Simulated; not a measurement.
The input, for the program:

```yaml
crystal:
  periodic: [false, false, false]
  atoms:
    - {symbol: Al, position_ang: [0.000000, 0.272123, 2.378415]}
    - {symbol: Ga, position_ang: [0.000000, -0.163830, 0.030369]}
    - {symbol: S, position_ang: [0.000000, 0.153246, -2.178311]}
    - {symbol: H, position_ang: [0.000000, -0.826862, 3.528768]}
basis:
  gaussian: {orbitals: cc-pVDZ, fitting: {mean_field: def2-universal-jkfit}}
magnetization: {spin_polarized: false, initial_magnetization: 3}
correlation: {method: fic_mrcisd_q, electrons: outside_noble_gas, active_space: {window: {electrons: 40, orbitals: 30}}}
```

```sh
$ dft run in.yaml --threads 1 --pin off --events-out ev --progress --plain --max-ram 2393MiB
```

**Question.** What does the program do with this input?

**Answer.** Stopped by an error. The input was made wrong on purpose (impossible active window), so the run isn't a sound calculation of what was asked.
```
540 factors; integrals over basis functions are off by at most 3.9e-1 eV
mean field evaluation 1: about -69744.6792 eV, gradient 1.5e1 eV
mean field evaluation 2: about -69745.2088 eV, gradient 1.9e1 eV
mean field evaluation 4: about -69747.9985 eV, gradient 2.4e0 eV
mean field evaluation 8: about -69748.3551 eV, gradient 2.2e-1 eV
mean field evaluation 16: about -69748.4388 eV, gradient 1.1e-1 eV
mean field evaluation 32: about -69748.3582 eV, gradient 4.3e-4 eV
mean field evaluation 64: about -69748.2388 eV, gradient 3.0e0 eV
mean field evaluation 96: about -69747.7572 eV, gradient 3.4e0 eV
mean field -69748.44087358 eV, -2563.2079249127 hartree, gradient 2.3e-6 eV, S^2 3.750000; 14 other end points of the search recorded, 0 dependent functions left out
reference -69748.44087358 eV, -2563.2079249127 hartree; 32, 29 occupied and 36, 39 virtual orbitals, 540 factors
Error: 40 electrons in 30 orbitals form no window around the highest filled level of the reference
```

Timing: the run behind this (4 atoms in its input) lasted 12 s of wall time on one thread of Arm Neoverse V2. The host was shared, and the program was a development build.
